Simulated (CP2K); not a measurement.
# singlet SiH2OF+ at 3 levels

We compute a comparison of 3 runs (B3LYP/6-31G*, AM1, PM3) of singlet SiH2OF+. 

The calculation is run with CP2K 2026.2.

1 further run of the same task is left out (it didn't finish).

### Step 1. The molecule

SiH2OF+ has 5 atoms, charge +1, and is taken as a singlet. As SMILES of the parent species, `O[SiH]F`. The shape is that of a PBE0-D4/def2-TZVP optimisation. This is one conformer, not always the lowest. That shape belongs to the parent species and isn't relaxed for this state.

Bond lengths: O1–Si2 1.636 Å, Si2–F3 1.603 Å, O1–H4 0.959 Å, Si2–H5 1.490 Å. Angles: O1–Si2–F3 110.5°, O1–Si2–H5 105.3°, F3–Si2–H5 107.6°, Si2–O1–H4 119.2°.

### Step 2. The energy at B3LYP/6-31G(d) (spherical functions) (run 1)

mol.inp

```
&GLOBAL
  PROJECT mol
  RUN_TYPE ENERGY
  PRINT_LEVEL MEDIUM
&END GLOBAL
&FORCE_EVAL
  METHOD Quickstep
  &DFT
    BASIS_SET_FILE_NAME ./6_31gs.basis
    POTENTIAL_FILE_NAME POTENTIAL
    CHARGE 1
    &QS
      METHOD GAPW
      EPS_DEFAULT 1.0E-10
    &END QS
    &MGRID
      CUTOFF 280
      REL_CUTOFF 50
      NGRIDS 4
    &END MGRID
    &POISSON
      PERIODIC NONE
      POISSON_SOLVER MULTIPOLE
    &END POISSON
    &SCF
      SCF_GUESS ATOMIC
      EPS_SCF 1.0E-07
      MAX_SCF 150
      ADDED_MOS 10
      &DIAGONALIZATION
        ALGORITHM STANDARD
      &END DIAGONALIZATION
      &MIXING
        METHOD DIRECT_P_MIXING
        ALPHA 0.4
      &END MIXING
    &END SCF
    &XC
      &XC_FUNCTIONAL
        &HYB_GGA_XC_B3LYP
        &END HYB_GGA_XC_B3LYP
      &END XC_FUNCTIONAL
      &HF
        FRACTION 0.2
        &SCREENING
          EPS_SCHWARZ 1.0E-10
        &END SCREENING
        &MEMORY
          MAX_MEMORY 1050
        &END MEMORY
      &END HF
    &END XC
    &PRINT
      &MOMENTS
        PERIODIC F
        REFERENCE COM
        MAX_MOMENT 1
      &END MOMENTS
      &MO ON
        ENERGIES T
        OCCUPATION_NUMBERS T
        NDIGITS 6
        &EACH
          QS_SCF 0
        &END EACH
        ADD_LAST NUMERIC
      &END MO
      &LOWDIN ON
      &END LOWDIN
      &HIRSHFELD OFF
      &END HIRSHFELD
    &END PRINT
  &END DFT
  &SUBSYS
    &CELL
      ABC 10.3 9.5 7.8
      PERIODIC NONE
    &END CELL
    &COORD
      UNIT bohr
      O     -1.1625595    -1.6716517    -0.5221313
      Si     0.5364932     0.4643057     0.9318240
      F      0.3911733     3.1114341    -0.5349815
      H     -2.9564765    -1.4458295    -0.6387274
      H      3.1913695    -0.4584476     0.7642052
    &END COORD
    &TOPOLOGY
      &CENTER_COORDINATES
      &END CENTER_COORDINATES
    &END TOPOLOGY
    &KIND O
      BASIS_SET 6-31Gs
      POTENTIAL ALL
      LEBEDEV_GRID 194
      RADIAL_GRID 100
    &END KIND
    &KIND Si
      BASIS_SET 6-31Gs
      POTENTIAL ALL
      LEBEDEV_GRID 194
      RADIAL_GRID 100
    &END KIND
    &KIND F
      BASIS_SET 6-31Gs
      POTENTIAL ALL
      LEBEDEV_GRID 194
      RADIAL_GRID 100
    &END KIND
    &KIND H
      BASIS_SET 6-31Gs
      POTENTIAL ALL
      LEBEDEV_GRID 194
      RADIAL_GRID 100
    &END KIND
  &END SUBSYS
&END FORCE_EVAL
```

Started as:

```bash
$ OMP_NUM_THREADS=1 cp2k.psmp mol.inp > mol.out
```

The program printed:

```text
CP2K| version string:                                       CP2K version 2026.2
[...]
 GLOBAL| Method name                                                        CP2K
[...]
 GLOBAL| Run type                                                         ENERGY
[...]
 DFT| Spin restricted Kohn-Sham (RKS) calculation                            RKS
 DFT| Multiplicity                                                             1
[...]
 DFT| Charge                                                                   1
[...]
 FUNCTIONAL| HYB_GGA_XC_B3LYP:
[...]
 QS| Method:                                                                GAPW
[...]
 QS| Density cutoff [a.u.]:                                                140.0
[...]
 QS| Relative density cutoff [a.u.]:                                        25.0
[...]
                             - Atoms:                                          5
[...]
                             - Spherical basis functions:                     50
[...]
 Number of electrons:                                                         32
[...]
     1 P_Mix/Diag. 0.40E+00    2.7     0.49560925      -457.6619361941 -4.58E+02
[...]
    19 DIIS/Diag.  0.11E-06    0.8     0.00000002      -465.4736320114 -3.98E-13
  *** SCF run converged in    19 steps ***
[...]
  Overlap energy of the core charge distribution:               0.00000014542535
  Self energy of the core charge distribution:               -305.95486507513300
  Core Hamiltonian energy:                                   -172.21803140857185
  Hartree energy:                                              76.23243304210523
  Exchange-correlation energy:                                -10.80123107687346
  Hartree-Fock Exchange energy:                                -7.81636803449152
[...]
                     Mulliken Population Analysis
 #  Atom  Element  Kind  Atomic population                           Net charge
       1     O        1          8.549982                             -0.549982
       2     Si       2         12.805451                              1.194549
       3     F        3          9.270233                             -0.270233
       4     H        4          0.496322                              0.503678
       5     H        4          0.878011                              0.121989
 # Total charge                             32.000000                  1.000000
[...]
  Dipole moment [Debye]
    X= -0.6229704E+00 Y= -0.1268782E+01 Z=  0.3209305E+01  Total=      3.5067843
 ENERGY| Total FORCE_EVAL ( QS ) energy [hartree]           -465.473632011446909
[...]
```

Run time: 18 s. Hardware: 1 thread of Arm Neoverse V2, shared host; peak memory 0.46 GiB.

### Step 3. The energy at AM1 (run 2)

mol.inp

```
&GLOBAL
    PROJECT_NAME mol
    RUN_TYPE ENERGY
    PRINT_LEVEL MEDIUM
&END GLOBAL
&FORCE_EVAL
    METHOD QS
    &DFT
        CHARGE 1
        ! Quickstep
        &QS
            METHOD AM1
            EPS_DEFAULT 1.0E-10
            &SE
                &COULOMB
                    CUTOFF [angstrom] 50
                    RC_RANGE [angstrom] 0
                &END COULOMB
                &EXCHANGE
                    CUTOFF [angstrom] 50
                    RC_RANGE [angstrom] 0
                &END EXCHANGE
            &END SE
        &END QS
        &POISSON
            PERIODIC NONE
            POISSON_SOLVER ANALYTIC
        &END POISSON
        ! SCF settings
        &SCF
            SCF_GUESS ATOMIC
            EPS_SCF 1.0E-06
            MAX_SCF 50
            &OT
                MINIMIZER CG
                PRECONDITIONER FULL_SINGLE_INVERSE
            &END OT
            &OUTER_SCF
                EPS_SCF 1.0E-06
                MAX_SCF 5
            &END OUTER_SCF
        &END SCF
        ! extra output
        &PRINT
            &MOMENTS
                PERIODIC F
                REFERENCE COM
                MAX_MOMENT 1
            &END MOMENTS
            &MO_CUBES
                NLUMO 5
                NHOMO -1
                WRITE_CUBE F
            &END MO_CUBES
            &HIRSHFELD OFF
            &END HIRSHFELD
        &END PRINT
    &END DFT
    &SUBSYS
        ! box in angstrom
        &CELL
            ABC 15.3 14.5 12.8
            PERIODIC NONE
        &END CELL
        &COORD
            UNIT bohr
            O     -1.1625595    -1.6716517    -0.5221313
            Si     0.5364932     0.4643057     0.9318240
            F      0.3911733     3.1114341    -0.5349815
            H     -2.9564765    -1.4458295    -0.6387274
            H      3.1913695    -0.4584476     0.7642052
        &END COORD
        &TOPOLOGY
            &CENTER_COORDINATES
            &END CENTER_COORDINATES
        &END TOPOLOGY
    &END SUBSYS
&END FORCE_EVAL
```

Started as:

```bash
$ OMP_NUM_THREADS=1 cp2k.psmp mol.inp > mol.out
```

The program printed:

```text
CP2K| version string:                                       CP2K version 2026.2
[...]
 GLOBAL| Method name                                                        CP2K
[...]
 GLOBAL| Run type                                                         ENERGY
[...]
                             - Atoms:                                          5
[...]
                             - Spherical basis functions:                     14
[...]
 Number of electrons:                                                         18
[...]
     1 OT CG       0.80E-01    0.0     0.50538818       -30.8043072119 -3.08E+01
[...]
    43 OT CG       0.14E+00    0.0     0.00000098       -33.4602599158 -1.57E-11
  *** SCF run converged in    43 steps ***
  Core-core repulsion energy [eV]:                            829.47943958066412
  Core Hamiltonian energy [eV]:                             -1519.62383020400375
  Two-electron integral energy [eV]:                         -440.71117177164217
  Electronic energy [eV]:                                   -1739.97941608982478
  Total energy [eV]:                                         -910.49997650916077
  Atomic reference energy [eV]:                               912.80551699020100
  Heat of formation [kcal/mol]:                                53.16703075382007
[...]
 SE_DIPOLE| Moment [Debye]          0.98704760       0.55462460      -4.36162170
 SE_DIPOLE| Derivative [a.u.]       0.00000000       0.00000000       0.00000000
 *** WARNING in qs_scf_post_se.F:140 :: Printing of MO cube files not ***
 *** implemented for Semi-Empirical method.                           ***
 ENERGY| Total FORCE_EVAL ( QS ) energy [hartree]            -33.460259915806724
[...]
```

It took 0.5 s on 1 thread of Arm Neoverse V2, shared host.

### Step 4. A single-point energy at PM3 (run 3)

job.inp

```
&global
  project job
  run_type ENERGY
  print_level MEDIUM
&end global
&force_eval
  method QUICKSTEP
  &dft
    charge 1
    &qs
      method PM3
      eps_default 1.0E-10
      &se
        &coulomb
          cutoff [angstrom] 50
          rc_range [angstrom] 0
        &end coulomb
        &exchange
          cutoff [angstrom] 50
          rc_range [angstrom] 0
        &end exchange
      &end se
    &end qs
    &poisson
      periodic NONE
      poisson_solver ANALYTIC
    &end poisson
    &scf
      scf_guess ATOMIC
      eps_scf 1.0E-07
      max_scf 100
      added_mos 2
      &diagonalization
        algorithm STANDARD
      &end diagonalization
      &mixing
        method DIRECT_P_MIXING
        alpha 0.4
      &end mixing
    &end scf
    &print
      &moments
        periodic F
        reference COM
        max_moment 1
      &end moments
      &mo ON
        energies T
        occupation_numbers T
        ndigits 6
        &each
          qs_scf 0
        &end each
        add_last NUMERIC
      &end mo
      &hirshfeld OFF
      &end hirshfeld
    &end print
  &end dft
  &subsys
    &cell
      abc 19.3 18.5 16.8
      periodic NONE
    &end cell
    &coord
      O     -0.615200    -0.884600    -0.276300
      Si     0.283900     0.245700     0.493100
      F      0.207000     1.646500    -0.283100
      H     -1.564500    -0.765100    -0.338000
      H      1.688800    -0.242600     0.404400
    &end coord
    &topology
      &center_coordinates
      &end center_coordinates
    &end topology
  &end subsys
&end force_eval
```

Started as:

```bash
$ OMP_NUM_THREADS=1 cp2k.psmp -i job.inp > job.out 2>&1
```

The program printed:

```text
CP2K| version string:                                       CP2K version 2026.2
[...]
 GLOBAL| Method name                                                        CP2K
[...]
 GLOBAL| Run type                                                         ENERGY
[...]
                             - Atoms:                                          5
[...]
                             - Spherical basis functions:                     14
[...]
 Number of electrons:                                                         18
[...]
     1 P_Mix/Diag. 0.40E+00    0.0     0.76562287       -27.3992072997 -2.74E+01
[...]
    20 DIIS/Diag.  0.41E-07    0.0     0.00000009       -30.5668140482  2.13E-14
  *** SCF run converged in    20 steps ***
  Core-core repulsion energy [eV]:                            730.14760762068863
  Core Hamiltonian energy [eV]:                             -1395.66174025609644
  Two-electron integral energy [eV]:                         -332.50235540358324
  Electronic energy [eV]:                                   -1561.91291795788811
  Total energy [eV]:                                         -831.76531033719948
  Atomic reference energy [eV]:                               833.41504949020066
  Heat of formation [kcal/mol]:                                38.04389166215032
[...]
 SE_DIPOLE| Moment [Debye]          0.93904501       0.52047931      -4.14345368
 SE_DIPOLE| Derivative [a.u.]       0.00000000       0.00000000       0.00000000
 ENERGY| Total FORCE_EVAL ( QS ) energy [hartree]            -30.566814048187204
[...]
```

Wall time 0.22 s (1 thread of Arm Neoverse V2, shared host).

### Step 5. Overview of the runs

| run | level | scheme | SCF convergence threshold | energy (Eh) | HOMO energy (eV) | LUMO energy (eV) | HOMO–LUMO gap (eV) | wall time |
| --- | --- | --- | --- | --- | --- | --- | --- | --- |
| 1 | B3LYP/6-31G* (spherical functions) | GAPW | 1e-07 | -465.473632 | -16.73 | -11.45 | 5.27 | 18 s |
| 2 | AM1 | – | 1e-06 | -33.460260 | – | – | – | 0.5 s |
| 3 | PM3 | – | 1e-07 | -30.566814 | -16.93 | -7.65 | 9.29 | 0.22 s |

### Step 6. Results

```
                quantity          value
     run 3: total energy   -30.56681 Eh
      run 3: HOMO energy      -16.93 eV
      run 3: LUMO energy       -7.65 eV
    run 3: HOMO–LUMO gap        9.29 eV
run 3: heat of formation  38.0 kcal/mol
```

**Reading.** Force-field and semi-empirical energies have zeros of their own, so their totals don't compare. All runs together took 19 s, the longest 18 s.
